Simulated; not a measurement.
Input (B3LYP-D3(BJ)/def2-TZVP):

Input:
```yaml
crystal:
  periodic: [false, false, false]
  atoms:
    - {symbol: O, position_ang: [-1.58087049, 0.06927437, 0.19064789]}
    - {symbol: C, position_ang: [-0.63884525, -0.04486036, -0.50883688]}
    - {symbol: S, position_ang: [1.03000221, -0.01781455, 0.09548989]}
basis:
  gaussian:
    orbitals: def2-TZVP
hamiltonian:
  xc: b3lyp
  dispersion: d3bj
magnetization: {spin_polarized: true, initial_magnetization: 2}
phonons: {temperatures: {t_min: 298.15, t_max: 298.15, t_step: 100}}
```

Output:

```
Functional definition: B3LYP
integrals: 0.02 GiB planned
602 factors; their error is unknown
mean field: 0.31 GiB planned
mean field evaluation 1: about -13914.3108 eV, gradient 3.3e1 eV
mean field evaluation 2: about -13881.2105 eV, gradient 8.8e1 eV
mean field evaluation 4: about -13918.4219 eV, gradient 7.1e0 eV
mean field evaluation 8: about -13918.6613 eV, gradient 1.4e-1 eV
mean field evaluation 16: about -13918.6614 eV, gradient 1.1e-4 eV
mean field -13918.66135099 eV, -511.5013702415 hartree, gradient 2.3e-5 eV, S^2 2.007019; 1 other end points of the search recorded, 0 dependent functions left out
the calculation of the forces begins
reference -13918.66153162 eV, -511.5013768793 hartree; 16, 14 occupied and 83, 85 virtual orbitals, 602 factors
these checks for a lower state are left out or cut short: stability, starts, cluster_reference, orbital_swaps, neighbouring_geometries, increment
integrals: 0.02 GiB planned
602 factors; their error is unknown
mean field: 0.31 GiB planned
mean field evaluation 32: about -13918.6613 eV, gradient 1.4e-3 eV
mean field -13918.66125640 eV, -511.5013667654 hartree, gradient 2.2e-6 eV, S^2 2.007028; 0 other end points of the search recorded, 0 dependent functions left out
the calculation of the forces begins
reference -13918.66143705 eV, -511.5013734041 hartree; 16, 14 occupied and 83, 85 virtual orbitals, 602 factors
these checks for a lower state are left out or cut short: stability, starts, cluster_reference, orbital_swaps, neighbouring_geometries, increment
integrals: 0.02 GiB planned
602 factors; their error is unknown
mean field: 0.31 GiB planned
mean field -13918.66125019 eV, -511.5013665372 hartree, gradient 2.1e-6 eV, S^2 2.007010; 0 other end points of the search recorded, 0 dependent functions left out
the calculation of the forces begins
reference -13918.66143079 eV, -511.5013731740 hartree; 16, 14 occupied and 83, 85 virtual orbitals, 602 factors
these checks for a lower state are left out or cut short: stability, starts, cluster_reference, orbital_swaps, neighbouring_geometries, increment
integrals: 0.02 GiB planned
602 factors; their error is unknown
mean field: 0.31 GiB planned
mean field -13918.66124490 eV, -511.5013663426 hartree, gradient 2.1e-6 eV, S^2 2.007013; 0 other end points of the search recorded, 0 dependent functions left out
the calculation of the forces begins
reference -13918.66142546 eV, -511.5013729782 hartree; 16, 14 occupied and 83, 85 virtual orbitals, 602 factors
these checks for a lower state are left out or cut short: stability, starts, cluster_reference, orbital_swaps, neighbouring_geometries, increment
integrals: 0.02 GiB planned
602 factors; their error is unknown
mean field: 0.31 GiB planned
mean field -13918.66127370 eV, -511.5013674010 hartree, gradient 2.2e-6 eV, S^2 2.007025; 0 other end points of the search recorded, 0 dependent functions left out
the calculation of the forces begins
reference -13918.66145438 eV, -511.5013740408 hartree; 16, 14 occupied and 83, 85 virtual orbitals, 602 factors
these checks for a lower state are left out or cut short: stability, starts, cluster_reference, orbital_swaps, neighbouring_geometries, increment
integrals: 0.02 GiB planned
602 factors; their error is unknown
mean field: 0.31 GiB planned
mean field evaluation 64: about -13918.6612 eV, gradient 1.4e-3 eV
mean field -13918.66122136 eV, -511.5013654777 hartree, gradient 2.1e-6 eV, S^2 2.007003; 0 other end points of the search recorded, 0 dependent functions left out
the calculation of the forces begins
reference -13918.66140197 eV, -511.5013721150 hartree; 16, 14 occupied and 83, 85 virtual orbitals, 602 factors
these checks for a lower state are left out or cut short: stability, starts, cluster_reference, orbital_swaps, neighbouring_geometries, increment
integrals: 0.02 GiB planned
602 factors; their error is unknown
mean field: 0.31 GiB planned
mean field -13918.66122841 eV, -511.5013657365 hartree, gradient 2.2e-6 eV, S^2 2.007035; 0 other end points of the search recorded, 0 dependent functions left out
the calculation of the forces begins
reference -13918.66140904 eV, -511.5013723746 hartree; 16, 14 occupied and 83, 85 virtual orbitals, 602 factors
these checks for a lower state are left out or cut short: stability, starts, cluster_reference, orbital_swaps, neighbouring_geometries, increment
integrals: 0.02 GiB planned
602 factors; their error is unknown
mean field: 0.31 GiB planned
mean field -13918.66127586 eV, -511.5013674805 hartree, gradient 2.2e-6 eV, S^2 2.007013; 0 other end points of the search recorded, 0 dependent functions left out
the calculation of the forces begins
reference -13918.66145653 eV, -511.5013741199 hartree; 16, 14 occupied and 83, 85 virtual orbitals, 602 factors
these checks for a lower state are left out or cut short: stability, starts, cluster_reference, orbital_swaps, neighbouring_geometries, increment
integrals: 0.02 GiB planned
602 factors; their error is unknown
mean field: 0.31 GiB planned
mean field -13918.66127585 eV, -511.5013674801 hartree, gradient 2.1e-6 eV, S^2 2.007025; 0 other end points of the search recorded, 0 dependent functions left out
the calculation of the forces begins
reference -13918.66145643 eV, -511.5013741161 hartree; 16, 14 occupied and 83, 85 virtual orbitals, 602 factors
these checks for a lower state are left out or cut short: stability, starts, cluster_reference, orbital_swaps, neighbouring_geometries, increment
integrals: 0.02 GiB planned
602 factors; their error is unknown
mean field: 0.31 GiB planned
mean field evaluation 96: about -13918.6613 eV, gradient 3.0e-6 eV
mean field -13918.66134366 eV, -511.5013699718 hartree, gradient 3.0e-6 eV, S^2 2.007026; 0 other end points of the search recorded, 0 dependent functions left out
the calculation of the forces begins
reference -13918.66152426 eV, -511.5013766090 hartree; 16, 14 occupied and 83, 85 virtual orbitals, 602 factors
these checks for a lower state are left out or cut short: stability, starts, cluster_reference, orbital_swaps, neighbouring_geometries, increment
integrals: 0.02 GiB planned
602 factors; their error is unknown
mean field: 0.31 GiB planned
mean field -13918.66134284 eV, -511.5013699420 hartree, gradient 2.7e-6 eV, S^2 2.007012; 0 other end points of the search recorded, 0 dependent functions left out
the calculation of the forces begins
reference -13918.66152348 eV, -511.5013765803 hartree; 16, 14 occupied and 83, 85 virtual orbitals, 602 factors
these checks for a lower state are left out or cut short: stability, starts, cluster_reference, orbital_swaps, neighbouring_geometries, increment
integrals: 0.02 GiB planned
602 factors; their error is unknown
mean field: 0.31 GiB planned
mean field -13918.66135038 eV, -511.5013702189 hartree, gradient 1.8e-6 eV, S^2 2.007031; 0 other end points of the search recorded, 0 dependent functions left out
the calculation of the forces begins
reference -13918.66153101 eV, -511.5013768570 hartree; 16, 14 occupied and 83, 85 virtual orbitals, 602 factors
these checks for a lower state are left out or cut short: stability, starts, cluster_reference, orbital_swaps, neighbouring_geometries, increment
integrals: 0.02 GiB planned
602 factors; their error is unknown
mean field: 0.31 GiB planned
mean field -13918.66132154 eV, -511.5013691593 hartree, gradient 1.2e-6 eV, S^2 2.007007; 0 other end points of the search recorded, 0 dependent functions left out
the calculation of the forces begins
reference -13918.66150216 eV, -511.5013757966 hartree; 16, 14 occupied and 83, 85 virtual orbitals, 602 factors
Total energy: -13918.74605956 eV, -511.5044832239 hartree
Atom 0 at    -1.580870     0.069274     0.190648 Å, force    -0.001204     0.000140     0.000848 eV/Å
Atom 1 at    -0.638845    -0.044860    -0.508837 Å, force     0.000784    -0.000144    -0.000973 eV/Å
Atom 2 at     1.030002    -0.017815     0.095490 Å, force     0.000420     0.000003     0.000125 eV/Å
Dipole moment:     0.268179    -0.011475    -0.030120 e Å
Vibrations: 348.07 606.50 1773.75 cm⁻¹, zero-point energy 0.169134 eV
```
